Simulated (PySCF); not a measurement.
Gas-phase reaction: 4 SiH₃ + C₄H₆ (cyclic) ⇌ 2 CH₃SiH + 2 CH₃SiH₂

Energies from PySCF, thermal terms from the rigid-rotor harmonic-oscillator model, ideal gas at 1 bar. † marks an energy on the PBE0/def2-TZVP geometry and frequencies; other levels use their own. 6-31G* has spherical d functions here. Open shells (unrestricted): SiH₃ (multiplicity 2), CH₃SiH₂ (multiplicity 2); the rest are closed-shell singlets. B3LYP is the form with VWN-RPA correlation. CH₃SiH, CH₃SiH₂: computed as isolated molecules; such fragments, hydroxides, amides, oligomers or adducts are transient or little studied in the gas.

PBE/def2-SVP gives ΔH°(298 K) = -200 kJ.

### Question
What do PBE0/def2-QZVP†, PBE/def2-TZVP†, B3LYP/6-31G* give?

### Answer
PBE0/def2-QZVP†: -224 kJ; PBE/def2-TZVP†: -223 kJ; B3LYP/6-31G*: -220 kJ. For scale, ΔH°(298 K) is -200 kJ at this level, -264 kJ at ωB97M-V/def2-TZVP†, and runs from -264 to -48 kJ over the 20 levels computed († marks an energy on the PBE0/def2-TZVP geometry).
